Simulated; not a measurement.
C4H5Cl can be A, `CC1(Cl)C=C1`, or B, `C=CC(=C)Cl`.

Computed with an electronic-structure code on PBE0-D4/def2-TZVP structures; ΔE is electronic, products minus reactants. CCSD(T)/CBS is the MP2 limit (def2-TZVPP, def2-QZVPP) plus CCSD(T) − MP2 in def2-TZVPP, frozen cores. Functionals use def2-TZVPP. B3LYP here is the variant with VWN-RPA as its local correlation; programs differ in this. Each species was taken in one conformer, which may not be the lowest.

**Question.** Which isomer does CCSD(T)/CBS put lower? Give the gap. (Best estimate.)

**Answer.** The calculation gave: B, by 29.3 kcal/mol.

**Question.** Give E(B) − E(A) in kcal/mol with ωB97M-V, PBE0-D4, B3LYP, B2PLYP, HF/def2-TZVPP, CCSD(T)/def2-TZVPP, CCSD/def2-TZVPP. (An estimate is asked.)

**Answer.** The calculation gave: ωB97M-V -27.2, PBE0-D4 -26.4, B3LYP -31.3, B2PLYP -30.3, HF/def2-TZVPP -31.7, CCSD(T)/def2-TZVPP -30.0, CCSD/def2-TZVPP -29.6. None reverses the order clearly.

Largest T1 diagnostic: 0.011.

From PBE to PBE0 (25 % exact exchange), in def2-TZVPP and without D4, E(B) − E(A) moves by +1.3 kcal/mol. In def2-TZVPP, CCSD(T) changes the Hartree–Fock value by +1.7 kcal/mol (the triples alone add −0.4 kcal/mol) and MP2 changes it by +4.7 kcal/mol.

Wall-clock times of runs on species here (10 atoms): PBE0-D4/def2-TZVPP single point (2 runs), 2.4 to 3 s each; wB97M-V/def2-TZVPP single point (2 runs), 9 to 10 s each; MP2/def2-QZVPP single point (2 runs), 20 to 25 s each; PBE0-D4/def2-TZVP vibrational analysis, 2.4 min. They ran on 4 threads of Arm Neoverse V1 or virtual AMD Turin. The hosts were shared, and the program was a development build.
